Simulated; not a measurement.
Rock-salt SrSe, treated with HSE06 (plane waves, PAW).

Settings: plane-wave cutoff 460 eV, 8×8×8 k mesh, Fermi–Dirac smearing 0.01 eV, scalar-relativistic PAW data made under PBE.

The cell has the measured lattice: a = 6.234 Å, b = 6.234 Å, c = 6.234 Å, α = 90.00°, β = 90.00°, γ = 90.00°.

Q: What does this level give for the band gap, smallest direct gap on the k points sampled and Γ–Γ gap?

A: 
- band gap: 3.05 eV (on the SCF k mesh)
- smallest direct gap on the k points sampled: 3.70 eV
- Γ–Γ gap: 3.97 eV

Note: cell and atoms aren't relaxed at this level (pressure 0.8 GPa).

Spin–orbit coupling is not included.

Static lattice: no zero-point or thermal effects.
